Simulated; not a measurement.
Input (CCSD(T,full)/cc-pwCVTZ):
A basis named .json is the Basis Set Exchange file of that set.

Input:
```yaml
crystal:
  periodic: [false, false, false]
  atoms:
    - {symbol: C, position_ang: [-0.97165697, -0.65156654, -0.00520927]}
    - {symbol: C, position_ang: [0.00620844, 0.49447777, 0.00506174]}
    - {symbol: H, position_ang: [-0.45337239, -1.61395950, -0.01586483]}
    - {symbol: H, position_ang: [-1.61078508, -0.57064172, 0.87489567]}
    - {symbol: H, position_ang: [-1.61344761, -0.55262858, -0.88152790]}
    - {symbol: O, position_ang: [1.18378704, 0.45997030, 0.00292278]}
basis:
  gaussian:
    orbitals: cc-pwCVTZ.json
magnetization: {spin_polarized: true, initial_magnetization: 1}
correlation: {method: ccsd_t, frozen_orbitals: {C: 0, H: 0, O: 0}}
```

End of the output:

```
integrals: 0.85 GiB planned
1002 factors; integrals over basis functions are off by at most 1.4e-3 eV
mean field: 0.47 GiB planned
mean field evaluation 1: about -4143.2966 eV, gradient 2.3e1 eV
mean field evaluation 2: about -4143.2999 eV, gradient 2.3e1 eV
mean field evaluation 4: about -4145.7479 eV, gradient 3.4e0 eV
mean field evaluation 8: about -4145.8500 eV, gradient 2.3e-1 eV
mean field evaluation 16: about -4143.2959 eV, gradient 2.3e1 eV
mean field evaluation 32: about -4143.3414 eV, gradient 7.4e-1 eV
mean field -4145.85374346 eV, -152.3573149114 hartree, gradient 2.4e-6 eV, S^2 0.763219; 0 other end points of the search recorded, 0 dependent functions left out
reference -4145.85374346 eV, -152.3573149114 hartree; 12, 11 occupied and 159, 160 virtual orbitals, 1002 factors
second order -18.76570398 eV of doubles, -0.00000000 eV of singles
coupled cluster: 1.48 GiB planned
cycle   1  -18.78941343 eV  change   -2.4e-2 eV  update   1.0e-1
cycle   2  -19.25123733 eV  change   -4.6e-1 eV  update   3.4e-2
cycle   3  -19.37686882 eV  change   -1.3e-1 eV  update   2.0e-2
cycle   4  -19.36577398 eV  change    1.1e-2 eV  update   6.5e-3
cycle   5  -19.36508723 eV  change    6.9e-4 eV  update   3.5e-3
cycle   6  -19.36631955 eV  change   -1.2e-3 eV  update   1.3e-3
cycle   7  -19.36638749 eV  change   -6.8e-5 eV  update   6.0e-4
cycle   8  -19.36648492 eV  change   -9.7e-5 eV  update   2.3e-4
cycle   9  -19.36649605 eV  change   -1.1e-5 eV  update   7.7e-5
cycle  10  -19.36646640 eV  change    3.0e-5 eV  update   3.2e-5
cycle  11  -19.36648788 eV  change   -2.1e-5 eV  update   1.4e-5
perturbative correction -0.71257634 eV, -0.0261866974 hartree
Total energy: -4165.93280767 eV, -153.0952069112 hartree
```

It need not be the lowest isomer of its formula.
